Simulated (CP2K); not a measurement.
# AlHClF (SMILES [F][AlH][Cl]): AM1

What is the vertical singlet–triplet gap of AlHClF at AM1? 

The results are computed with CP2K 2026.2.

5 further runs of the same task are left out: 1 that didn't finish, 4 set aside as unsound or not needed.

### Step 1. The system as given

AlHClF: 4 atoms, total charge 0, spin state singlet. SMILES: `[F][AlH][Cl]`. Geometry: a GFN2-xTB relaxation, a rough one for these elements and not checked as a minimum.

Bond lengths: F1–Al2 1.649 Å, Al2–Cl3 2.017 Å, Al2–H4 1.507 Å. Angles: F1–Al2–Cl3 122.7°, F1–Al2–H4 112.7°, Cl3–Al2–H4 124.6°.

### Step 2. A single-point energy at AM1

calc.inp reads:

```
&GLOBAL
  PROJECT calc
  RUN_TYPE ENERGY
  PRINT_LEVEL MEDIUM
&END GLOBAL
&FORCE_EVAL
  METHOD QS
  &DFT
    ! Quickstep
    &QS
      METHOD AM1
      EPS_DEFAULT 1.0E-10
      &SE
        &COULOMB
          CUTOFF [angstrom] 50
          RC_RANGE [angstrom] 0
        &END COULOMB
        &EXCHANGE
          CUTOFF [angstrom] 50
          RC_RANGE [angstrom] 0
        &END EXCHANGE
      &END SE
    &END QS
    &POISSON
      PERIODIC NONE
      POISSON_SOLVER ANALYTIC
    &END POISSON
    &SCF
      SCF_GUESS ATOMIC
      EPS_SCF 1.0E-07
      MAX_SCF 30
      &OT
        MINIMIZER DIIS
        PRECONDITIONER FULL_ALL
      &END OT
      &OUTER_SCF
        EPS_SCF 1.0E-07
        MAX_SCF 10
      &END OUTER_SCF
    &END SCF
    &PRINT
      &MOMENTS
        PERIODIC F
        REFERENCE COM
        MAX_MOMENT 1
      &END MOMENTS
      &MO_CUBES
        NLUMO 5
        NHOMO -1
        WRITE_CUBE F
      &END MO_CUBES
      &HIRSHFELD OFF
      &END HIRSHFELD
    &END PRINT
  &END DFT
  ! atoms, cell and kinds
  &SUBSYS
    &CELL
      ABC 18.7 18.1 18.3
      PERIODIC NONE
    &END CELL
    &COORD
      F     10.148600     7.986370    10.305785
      Al     9.699630     8.988970     9.076255
      Cl     8.022370     8.701630     7.994215
      H     10.677630    10.113630     8.855095
    &END COORD
  &END SUBSYS
&END FORCE_EVAL
```

The run is started by

```console
$ OMP_NUM_THREADS=1 cp2k.psmp calc.inp > calc.out
```

Log:

```text
CP2K| version string:                                       CP2K version 2026.2
[...]
 GLOBAL| Method name                                                        CP2K
[...]
 GLOBAL| Run type                                                         ENERGY
[...]
                             - Atoms:                                          4
[...]
                             - Spherical basis functions:                     13
[...]
 Number of electrons:                                                         18
[...]
     1 OT DIIS     0.15E+00    0.0     0.27218201       -32.5215079795 -3.25E+01
[...]
    27 OT DIIS     0.15E+00    0.0     0.00000009       -34.0243127738 -3.91E-13
  *** SCF run converged in    27 steps ***
  Core-core repulsion energy [eV]:                            576.89519476201508
  Core Hamiltonian energy [eV]:                             -1546.78317966097529
  Two-electron integral energy [eV]:                           88.07869911040441
  Electronic energy [eV]:                                   -1502.74383010577299
  Total energy [eV]:                                         -925.84863534375802
  Atomic reference energy [eV]:                               920.08889789943544
  Heat of formation [kcal/mol]:                              -132.82271135750102
[...]
 SE_DIPOLE| Moment [Debye]         -0.53377553      -0.75666910       0.21173810
 SE_DIPOLE| Derivative [a.u.]       0.00000000       0.00000000       0.00000000
 *** WARNING in qs_scf_post_se.F:140 :: Printing of MO cube files not ***
 *** implemented for Semi-Empirical method.                           ***
 ENERGY| Total FORCE_EVAL ( QS ) energy [hartree]            -34.024312773813030
[...]
```

It took 0.5 s on 1 thread of Arm Neoverse V1, shared host.

### Step 3. The triplet, same level

qs.inp reads:

```
&GLOBAL
  PROJECT_NAME qs
  RUN_TYPE ENERGY
  PRINT_LEVEL MEDIUM
&END GLOBAL

&FORCE_EVAL
  METHOD Quickstep
  &DFT
    MULTIPLICITY 3
    SPIN_POLARIZED T
    &QS
      METHOD AM1
      EPS_DEFAULT 1.0E-10
      &SE
        &COULOMB
          CUTOFF [angstrom] 50
          RC_RANGE [angstrom] 0
        &END COULOMB
        &EXCHANGE
          CUTOFF [angstrom] 50
          RC_RANGE [angstrom] 0
        &END EXCHANGE
      &END SE
    &END QS
    &POISSON
      PERIODIC NONE
      POISSON_SOLVER ANALYTIC
    &END POISSON
    &SCF
      SCF_GUESS ATOMIC
      EPS_SCF 1.0E-07
      MAX_SCF 100
      ADDED_MOS 4
      &DIAGONALIZATION
        ALGORITHM STANDARD
      &END DIAGONALIZATION
      &MIXING
        METHOD DIRECT_P_MIXING
        ALPHA 0.4
      &END MIXING
    &END SCF
    &PRINT
      &MOMENTS
        PERIODIC F
        REFERENCE COM
        MAX_MOMENT 1
      &END MOMENTS
      &MO ON
        ENERGIES T
        OCCUPATION_NUMBERS T
        NDIGITS 6
        &EACH
          QS_SCF 0
        &END EACH
        ADD_LAST NUMERIC
      &END MO
      &HIRSHFELD OFF
      &END HIRSHFELD
    &END PRINT
  &END DFT
  &SUBSYS
    &CELL
      ABC 18.7 18.1 18.3
      PERIODIC NONE
    &END CELL
    &COORD
      F     10.148600     7.986370    10.305785
      Al     9.699630     8.988970     9.076255
      Cl     8.022370     8.701630     7.994215
      H     10.677630    10.113630     8.855095
    &END COORD
  &END SUBSYS
&END FORCE_EVAL
```

The run is started by

```console
$ OMP_NUM_THREADS=1 cp2k.psmp -i qs.inp > qs.out 2>&1
```

Log:

```text
CP2K| version string:                                       CP2K version 2026.2
[...]
 GLOBAL| Method name                                                        CP2K
[...]
 GLOBAL| Run type                                                         ENERGY
[...]
 *** WARNING in qs_environment.F:2210 :: More added MOs requested than     ***
 *** available. The full set of unoccupied MOs will be used. Use           ***
 *** 'ADDED_MOS -1' to always use all available MOs and to get rid of this ***
[...]
                             - Atoms:                                          4
[...]
                             - Spherical basis functions:                     13
[...]
 Number of electrons:                                                         10
[...]
     1 P_Mix/Diag. 0.40E+00    0.0     0.52240084       -31.7680843229 -3.18E+01
[...]
    29 DIIS/Diag.  0.41E-07    0.0     0.00000010       -33.8790494729 -1.35E-13
  *** SCF run converged in    29 steps ***
  Core-core repulsion energy [eV]:                            576.89519476201508
  Core Hamiltonian energy [eV]:                             -1539.02988786566266
  Two-electron integral energy [eV]:                           80.47774640130821
  Electronic energy [eV]:                                   -1498.79101466500856
  Total energy [eV]:                                         -921.89581990299359
  Atomic reference energy [eV]:                               920.08889789943544
  Heat of formation [kcal/mol]:                               -41.66861459296101
[...]
 SE_DIPOLE| Moment [Debye]         -1.66041781      -0.79095399      -0.56606299
 SE_DIPOLE| Derivative [a.u.]       0.00000000       0.00000000       0.00000000
 ENERGY| Total FORCE_EVAL ( QS ) energy [hartree]            -33.879049472923903
[...]
```

It took 0.34 s on 1 thread of Arm Neoverse V1, shared host.

### Step 4. What came out

Level: AM1.

| quantity | value |
| --- | --- |
| singlet: total energy | -34.02431 Eh |
| singlet: dipole moment | 0.95 D |
| singlet: heat of formation | -132.8 kcal/mol |
| triplet: total energy | -33.87905 Eh |
| triplet: dipole moment | 1.92 D |
| triplet: HOMO energy (highest over α and β) | -7.46 eV |
| triplet: LUMO energy (lowest over α and β) | -3.90 eV |
| triplet: heat of formation | -41.7 kcal/mol |
| vertical energy of the triplet above the singlet | 3.953 eV |

What this shows: At this shape the triplet lies 3.95 eV (91 kcal/mol) above the singlet.
